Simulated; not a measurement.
Input file:

```yaml
crystal:
  periodic: [false, false, false]
  atoms:
    - {symbol: Mo, position_ang: [0.000000, 0.000000, 1.446270]}
    - {symbol: N, position_ang: [0.000000, 0.000000, -0.215519]}
    - {symbol: H, position_ang: [0.000000, 0.000000, -1.230751]}
basis:
  gaussian: {orbitals: def2-TZVPP}
magnetization: {spin_polarized: true, initial_magnetization: 0}
correlation: {method: ccsdt_q, electrons: outside_noble_gas}
```

```sh
$ dft run in.yaml --threads 2 --pin off --events-out ev --progress --plain --max-ram 24576MiB --backend cuda --devices 0, --max-vram 18GiB
```

Task: Roughly how long does this take on 2 threads of AMD EPYC 7R13 with a shared H100 80 GB, shared host, and how much host memory?

Result: 81 s wall and 1.1 GiB.

```
1238 factors; integrals over basis functions are off by at most 3.1e-7 eV
mean field evaluation 1: about -3327.9366 eV, gradient 3.2e1 eV
mean field evaluation 2: about -3327.9406 eV, gradient 3.2e1 eV
mean field evaluation 4: about -3331.8527 eV, gradient 3.7e0 eV
mean field evaluation 8: about -3331.9416 eV, gradient 2.9e-1 eV
mean field evaluation 16: about -3332.0918 eV, gradient 1.0e0 eV
mean field evaluation 32: about -3332.9759 eV, gradient 1.2e-2 eV
mean field evaluation 64: about -3330.8544 eV, gradient 1.1e0 eV
mean field evaluation 96: about -3332.1221 eV, gradient 1.4e0 eV
mean field evaluation 128: about -3325.0411 eV, gradient 4.5e1 eV
mean field evaluation 160: about -3332.9756 eV, gradient 2.7e-2 eV
...
cycle  40  -11.81185520 eV  change   -1.3e-5 eV  update   3.3e-6
cycle  41  -11.81186064 eV  change   -5.4e-6 eV  update   2.4e-6
cycle  42  -11.81186366 eV  change   -3.0e-6 eV  update   1.6e-6
cycle  43  -11.81186670 eV  change   -3.0e-6 eV  update   1.1e-6
cycle  44  -11.81186766 eV  change   -9.6e-7 eV  update   9.7e-7
cycle  45  -11.81186772 eV  change   -6.2e-8 eV  update   8.4e-7
cycle  46  -11.81186899 eV  change   -1.3e-6 eV  update   7.5e-7
cycle  47  -11.81186975 eV  change   -7.6e-7 eV  update   6.0e-7
cycle  48  -11.81187026 eV  change   -5.1e-7 eV  update   4.6e-7
cycle  49  -11.81187052 eV  change   -2.6e-7 eV  update   3.8e-7
perturbative correction -0.09661630 eV, -0.0035505835 hartree
WARN: the results are in doubt because among natural orbitals the method converges to other amplitudes
Total energy: -3344.80594828 eV, -122.9193514082 hartree
In doubt: among natural orbitals the method converges to other amplitudes
```
